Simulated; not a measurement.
Reaction: C2H3Cl (SMILES C=CCl) → C2H2Cl (SMILES [CH]=CCl, doublet) + H (doublet) (the C-H bond breaks)
Each species at its own B3LYP-D3(BJ)/def2-TZVP minimum.

Property: bond dissociation energy (enthalpy at 298 K, B3LYP-D3(BJ) rigid-rotor harmonic-oscillator terms), in kcal/mol. Radicals and triplets start from unrestricted determinants; spin-orbit coupling is neglected. CBS(X,Y): correlation extrapolated as X^-3, Hartree-Fock from the larger set (Q,5: extrapolated as (X+1)exp(-9√X)). A bracket is a step between two methods taken in the basis named. The functionals are non-relativistic, so their misses hold any scalar relativity. Double hybrids freeze cores in their MP2 part. 'core' is core correlation in cc-pwCVTZ (1s frozen past Ne), 'X2C' scalar relativity in cc-pVTZ-DK, both at CCSD(T). For partners of very few electrons the exact lower level stands in for a higher one. The UHF reference of C2H2Cl ([CH]=CCl, doublet) is spin-contaminated (<S^2> up to 0.20 over the pure value in the sets run).

CCSD(T)/CBS(cc-pV(Q+d)Z,cc-pV(5+d)Z) + [CCSDT(Q) - CCSD(T)]/cc-pV(D+d)Z + core + X2C gives 112.3 kcal/mol.

**Question.** How far off this value is PBE/def2-TZVPD, in which direction, and which of these levels come nearer: r2SCAN/def2-TZVPD, B3LYP/def2-TZVPD, PBE0/def2-TZVPD, B2PLYP/def2-TZVPD, CCSD(T)/CBS(cc-pV(Q+d)Z,cc-pV(5+d)Z) + core + X2C?

**Answer.** PBE gives 107.5 kcal/mol, 4.8 kcal/mol below it. Differences of the others: r2SCAN/def2-TZVPD -5.8; B3LYP/def2-TZVPD -2.8; PBE0/def2-TZVPD -4.0; B2PLYP/def2-TZVPD -2.3; CCSD(T)/CBS(cc-pV(Q+d)Z,cc-pV(5+d)Z) + core + X2C 0.5 kcal/mol. Nearer than PBE: B3LYP/def2-TZVPD, PBE0/def2-TZVPD, B2PLYP/def2-TZVPD, CCSD(T)/CBS(cc-pV(Q+d)Z,cc-pV(5+d)Z) + core + X2C.
